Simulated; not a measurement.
A run for the program: U-B3LYP/cc-pVTZ on BH, a point of a bond scan (R = 1.233 Å).

Input:
```yaml
crystal:
  periodic: [false, false, false]
  atoms:
    - {symbol: B, position_ang: [-0.00000000, -0.00000000, -0.20550988]}
    - {symbol: H, position_ang: [0.00000000, 0.00000000, 1.02754940]}
basis:
  gaussian:
    orbitals: cc-pVTZ
hamiltonian:
  xc: {name: B3LYP}
magnetization: {spin_polarized: true, initial_magnetization: 0}
```

The head of its log:

```
WARN dft: RAYON_NUM_THREADS=1 ignored (pool sized by the plan → 1); use --threads N
Functional definition: B3LYP
integrals: 0.00 GiB planned
272 factors; their error is unknown
mean field: 0.08 GiB planned
mean field evaluation 1: about -688.2180 eV, gradient 5.4e0 eV
mean field evaluation 2: about -688.4197 eV, gradient 1.6e0 eV
```

Question: Predict the final total energy.

Answer: -25.2994 hartree.
